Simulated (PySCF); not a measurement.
Several orderings of computed values.

Each SMILES stands for a single optimised conformer of the isolated species (atoms past krypton carry core potentials, spin–orbit coupling is left out). Electronic properties by PySCF.

Dipoles, sizes and rotational constants follow the conformer. The torsions of the flexible species, by atom-mapped SMILES:
- `[F:1][C:2]([F:3])=[C:4]([F:5])[c:6]1[cH:7][cH:8][cH:9][o:10]1`: C2–C4–C6–C7 179°
- `[N:1]#[C:2][CH2:3][SiH2:4][SiH3:5]`: C2–C3–Si4–Si5 -55°
- `[CH2:1]=[C:2]([Cl:3])[Se:4][CH3:5]`: C1–C2–Se4–C5 -137°
- `[CH3:1][NH:2][GeH2:3][PH2:4]`: C1–N2–Ge3–P4 62°, H–P4–Ge3–N2 -77°, H–P4–Ge3–N2 -170°
- `[CH2:1]=[CH:2][CH2:3][Si@H:4]([CH3:5])[PH2:6]`: C1–C2–C3–Si4 -106°, C2–C3–Si4–C5 61°, H–P6–Si4–C3 -73°, H–P6–Si4–C3 -167°

The conformers of `N#C[C@@]12CC=C[C@]1(C#N)C2` aren't listed.

(1) Rank by electronic spatial extent ⟨r²⟩ about the centre of nuclear charge, highest first (CAM-B3LYP/def2-SVPD at PBE0-D3(BJ)/def2-SVP geometries).
A. `c1cnc2ncccc2c1`
B. `c1ccc2cnncc2c1`
C. `N#CC[SiH2][SiH3]`
D. `FC(F)=C(F)c1ccco1`

(2) Give the two extremes of that set in Å².

(3) Rank by HOMO energy, highest first (CAM-B3LYP/def2-SVPD at PBE0-D3(BJ)/def2-SVP geometries).
A. `[NH3]->[Ag+](<-[NH3])<-[NH3]`
B. `N#CC[SiH2][SiH3]`
C. `c1ccc(C(=C(F)F)F)o1`
D. `c12cnncc2cccc1`

(4) Rank by lowest triplet excitation (Tamm–Dancoff), lowest first (TDA CAM-B3LYP/def2-SVPD at PBE0-D3(BJ)/def2-SVP geometries).
A. `c1ccc2cnncc2c1`
B. `N#C[C@@]12CC=C[C@]1(C#N)C2`
C. `N#CC[SiH2][SiH3]`
D. `FC(F)=C(F)c1ccco1`
E. `c1cnc2ncccc2c1`
F. `[NH3]->[Ag+](<-[NH3])<-[NH3]`

(5) Rank by static isotropic polarisability, highest first (CAM-B3LYP/def2-SVPD at PBE0-D3(BJ)/def2-SVP geometries).
A. `c1ccc2cnncc2c1`
B. `N#C[C@@]12CC=C[C@]1(C#N)C2`
C. `[SiH2]([SiH3])CC#N`
D. `c1cnc2ncccc2c1`
E. `FC(F)=C(F)C1=CC=CO1`
F. `[NH3]->[Ag+](<-[NH3])<-[NH3]`

(6) Rank by dipole moment, lowest first (CAM-B3LYP/def2-SVPD at PBE0-D3(BJ)/def2-SVP geometries).
A. `N#CC[SiH2][SiH3]`
B. `FC(F)=C(F)C1=CC=CO1`
C. `c1ccc2cnncc2c1`
D. `c1cnc2ncccc2c1`

(7) Rank by smallest rotational constant, highest first (PBE0-D3(BJ)/def2-SVP).
A. `C[NH][GeH2][PH2]`
B. `c1cnc2ncccc2c1`
C. `C=C(Cl)[Se]C`
D. `[O]=[W-](=[O])(=[O])[Cl]`
E. `C=CC[Si@H](C)P`
F. `N#CC[SiH2][SiH3]`

(8) Give the two extremes of that set in cm⁻¹.

## Answers

(1) D (1437 bohr²), B (1235 bohr²), A (1210 bohr²), C (871 bohr²).

(2) `N#CC[SiH2][SiH3]`: 244 Å²; `FC(F)=C(F)c1ccco1`: 402 Å².

(3) C (-7.65 eV), D (-8.22 eV), B (-9.87 eV), A (-12.85 eV).

(4) D (3.06 eV), A (3.30 eV), E (3.40 eV), B (4.12 eV), F (5.17 eV), C (6.20 eV).

(5) D (105.2 au), A (103.3 au), B (92.1 au), C (84.9 au), E (78.4 au), F (51.9 au).

(6) B (2.22 D), A (3.89 D), D (4.35 D), C (5.30 D).

(7) D (1.912 GHz), A (1.651 GHz), F (1.395 GHz), C (1.328 GHz), E (1.171 GHz), B (0.931 GHz).

(8) `c1cnc2ncccc2c1`: 0.0310 cm⁻¹; `[O]=[W-](=[O])(=[O])[Cl]`: 0.0638 cm⁻¹.

Wall times: PBE0-D3(BJ)/def2-SVP geometry optimisation (6 runs, 5 to 17 atoms), 28 to 68 s each; TDDFT CAM-B3LYP/def2-SVPD (6 runs, 12 to 16 atoms), 83 s to 6.3 min each. They ran on one thread (processor not recorded). The times give a sense of scale, and aren't a controlled comparison.
